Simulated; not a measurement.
## Surface energy of the (0001) face of hcp Cd at several levels of theory

No measured value is used here.

Question: Put these levels in order of the surface energy of the (0001) face that they give for hcp Cd, smallest first: LDA, PBE, PBEsol.

Answer: PBE (0.23 J/m²), PBEsol (0.34 J/m²), LDA (0.39 J/m²)

Computed faces are unreconstructed. Each level is taken at its own relaxed cell. The program's density-functional and Hartree–Fock values are scalar-relativistic unless marked +SOC, with PAW data made under PBE.
